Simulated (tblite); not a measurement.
Start geometry of `N#CCC[O]` [radical] from a force field or distance geometry (Å):
```
atom  x, y, z in Å
N1     2.4175   -0.5484    0.9298
C2     1.4446   -0.0843    0.4464
C3     0.2714    0.5342   -0.1543
C4    -0.9751   -0.3901   -0.1209
O5    -1.9755    0.2566   -0.6771
H6     0.5023    0.8022   -1.1983
H7     0.0544    1.4815    0.3676
H8    -1.0807   -0.6937    0.9467
H9    -0.6453   -1.3519   -0.5650
```

Task: What comes out of this run: GFN2-xTB geometry optimisation, gas phase in tblite 0.8.0?

Result: 
```
atom  x, y, z in Å
N1     2.3512   -0.5833    0.9242
C2     1.4577   -0.0588    0.4412
C3     0.3140    0.5704   -0.1592
C4    -0.9291   -0.3492   -0.1187
O5    -2.0237    0.1251   -0.6379
H6     0.5416    0.8229   -1.1992
H7     0.0910    1.5019    0.3700
H8    -1.1128   -0.6834    0.9369
H9    -0.6762   -1.3395   -0.5825
```

The energy falls by 26.7 kJ/mol over 25 L-BFGS steps, the largest force on an atom goes from 4.41 to 0.006 eV/Å, and the atoms move by 0.067 Å rms after alignment. The bond that changes most is N1≡C2 (ends: nitrogen bonded to C; carbon bonded to C and N), which shortens by 0.038 Å. Bonds longer at the end by more than 0.005 Å: 2 of 8; shorter: 6. Among the angles that change most is C3–C4–O5, from 108.0° to 116.7°. Rotational constants go from 28177, 2433, 2302 to 27077, 2473, 2330 MHz. The orientation of the end geometry is arbitrary; only internal coordinates are fixed.

The run took 0.12 s of wall time on an Arm Neoverse N1 with one thread, shared host with 64 logical CPUs at a one-minute load of 38.

Its GFN2-xTB frequencies are all real (lowest 67 cm⁻¹).

One conformer stands for the species.

All values are computed, not measured.
